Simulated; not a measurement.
# SiH3F (SMILES F[SiH3]): revPBE0-D3(BJ)-ATM/def2-SVPD (accuracy low)

Aim: the energy change on altering one bond length of SiH3F at revPBE0-D3(BJ)-ATM/def2-SVPD (accuracy low), from 2 runs. 

The results are computed with an electronic-structure code.

4 further runs of the same task are left out: 2 for a known fault of the program, 2 set aside as unsound or not needed.

## Step 1: The system as given

SiH3F: 5 atoms, total charge 0, spin state singlet. As SMILES, `F[SiH3]`. The coordinates come from a PBE0-D4/def2-TZVP relaxation.

Bond lengths: F1–Si2 1.600 Å, Si2–H3 1.482 Å, Si2–H4 1.482 Å, Si2–H5 1.482 Å. Angles: F1–Si2–H3 108.3°, F1–Si2–H4 108.3°, F1–Si2–H5 108.3°, H3–Si2–H4 110.6°, H3–Si2–H5 110.6°, H4–Si2–H5 110.6°.

## Step 2: Energy and gradient at revPBE0-D3(BJ)-ATM/def2-SVPD (accuracy low)

Input file input.yaml:

```yaml
crystal:
  periodic: [false, false, false]
  atoms:
    - symbol: F
      position_ang: [-1.274600, 0.162800, 0.858000]
    - symbol: Si
      position_ang: [0.043300, -0.019300, -0.030700]
    - symbol: H
      position_ang: [-0.367800, -0.192600, -1.443700]
    - symbol: H
      position_ang: [0.768600, -1.217900, 0.451600]
    - symbol: H
      position_ang: [0.880500, 1.193400, 0.123400]
basis:
  gaussian:
    orbitals: def2-SVPD
hamiltonian:
  xc: {name: revPBE0}
  dispersion: d3bjatm
accuracy: low
output: {forces: true}
```

Launch:

```sh
$ dft run input.yaml --threads 1 --pin off --max-ram 2610MiB --events-out events.jsonl --progress --plain --runs-dir runs
```

What it wrote:

```text
Warning: RAYON_NUM_THREADS=1 ignored (pool sized by the plan → 1); use --threads N
Functional definition: revPBE0
  name "revPBE0"
  parameter a = 0.25
  parameter kappa = 1.245
  parameter beta = 0.06672455060314922
  exchange = (1 - a)*pbe_x(kappa = kappa, mu = beta*pi^2/3) + a*exact_x
  correlation = pbe_c(beta = beta)
622 factors; their error is unknown
mean field evaluation 1: about -10635.9323 eV, gradient 2.9e1 eV
mean field evaluation 2: about -10634.1086 eV, gradient 4.5e1 eV
mean field evaluation 4: about -10637.1888 eV, gradient 1.9e-1 eV
mean field evaluation 8: about -10637.2740 eV, gradient 1.1e-2 eV
mean field -10637.27402245 eV, -390.9126101219 hartree, gradient 3.5e-5 eV, S^2 0.000000; 0 other end points of the search recorded, 0 dependent functions left out
the calculation of the forces begins
reference -10637.27405877 eV, -390.9126114565 hartree; 13, 13 occupied and 58, 58 virtual orbitals, 622 factors
Total energy: -10637.39223927 eV, -390.9169545099 hartree
Atom 0 at    -1.274600     0.162800     0.858000 Å, force    -1.282660     0.177317     0.865029 eV/Å
Atom 1 at     0.043300    -0.019300    -0.030700 Å, force     1.206444    -0.167366    -0.815843 eV/Å
Atom 2 at    -0.367800    -0.192600    -1.443700 Å, force    -0.049955    -0.014602    -0.125205 eV/Å
Atom 3 at     0.768600    -1.217900     0.451600 Å, force     0.057764    -0.112552     0.053671 eV/Å
Atom 4 at     0.880500     1.193400     0.123400 Å, force     0.068407     0.117203     0.022348 eV/Å
Dipole moment:     0.233976    -0.032302    -0.157729 e Å
```

Wall time 0.48 s (1 thread of AMD EPYC 9B45 (Zen 5), shared host).

## Step 3: The distorted shape

Edit input.yaml of step 2 so:

```diff
@@ -4,3 +4,3 @@
     - symbol: F
-      position_ang: [-1.274600, 0.162800, 0.858000]
+      position_ang: [-1.142772, 0.144585, 0.769104]
     - symbol: Si
```

Launch:

```sh
$ dft run input.yaml --threads 1 --pin off --max-ram 2610MiB --events-out events.jsonl --progress --plain --runs-dir runs
```

What it wrote:

```text
Warning: RAYON_NUM_THREADS=1 ignored (pool sized by the plan → 1); use --threads N
Functional definition: revPBE0
  name "revPBE0"
  parameter a = 0.25
  parameter kappa = 1.245
  parameter beta = 0.06672455060314922
  exchange = (1 - a)*pbe_x(kappa = kappa, mu = beta*pi^2/3) + a*exact_x
  correlation = pbe_c(beta = beta)
622 factors; their error is unknown
mean field evaluation 1: about -10635.0106 eV, gradient 2.9e1 eV
mean field evaluation 2: about -10633.8564 eV, gradient 4.1e1 eV
mean field evaluation 4: about -10636.2740 eV, gradient 1.5e-1 eV
mean field evaluation 8: about -10636.3577 eV, gradient 9.7e-2 eV
mean field -10636.35774339 eV, -390.8789374875 hartree, gradient 1.8e-5 eV, S^2 0.000000; 0 other end points of the search recorded, 0 dependent functions left out
the calculation of the forces begins
reference -10636.35778078 eV, -390.8789388612 hartree; 13, 13 occupied and 58, 58 virtual orbitals, 622 factors
Total energy: -10636.47740757 eV, -390.8833350650 hartree
Atom 0 at    -1.142772     0.144585     0.769104 Å, force    -9.188054     1.269667     6.195907 eV/Å
Atom 1 at     0.043300    -0.019300    -0.030700 Å, force     8.677300    -1.199662    -5.853685 eV/Å
Atom 2 at    -0.367800    -0.192600    -1.443700 Å, force     0.073127    -0.037912    -0.254490 eV/Å
Atom 3 at     0.768600    -1.217900     0.451600 Å, force     0.211964    -0.163929    -0.023713 eV/Å
Atom 4 at     0.880500     1.193400     0.123400 Å, force     0.225663     0.131836    -0.064018 eV/Å
Dipole moment:     0.097364    -0.013423    -0.065600 e Å
```

It took 0.48 s on 1 thread of AMD EPYC 9B45 (Zen 5), shared host.

## Step 4: Summary of results

Level: revPBE0-D3(BJ)-ATM/def2-SVPD (accuracy low).

| quantity | value |
| --- | --- |
| first shape: total energy | -390.91695 Eh |
| first shape: dipole moment | 1.36 D |
| first shape: dispersion energy | -11.40 kJ/mol |
| first shape: largest force on an atom | 1.557 eV/Å |
| distorted shape: total energy | -390.88334 Eh |
| distorted shape: dipole moment | 0.57 D |
| distorted shape: dispersion energy | -11.54 kJ/mol |
| distorted shape: largest force on an atom | 11.154 eV/Å |
| energy change with the F1–Si2 bond shortened from 1.600 to 1.440 Å | 0.915 eV |

**Reading.** With the F1–Si2 bond shortened from 1.600 to 1.440 Å the energy rises by 0.91 eV (88.3 kJ/mol). The first shape isn't relaxed at this level, so the change isn't measured from a minimum. The largest force (first shape) is 1.56 eV/Å: the shape isn't a stationary point for this species at this level. Mulliken charges (first shape) run from -0.60 on F1 to +0.48 on Si2; in a basis this large or diffuse they mean little. The accuracy setting (first shape) is loose, so the last digits carry no meaning. The accuracy setting (distorted shape) is loose, so the last digits carry no meaning.
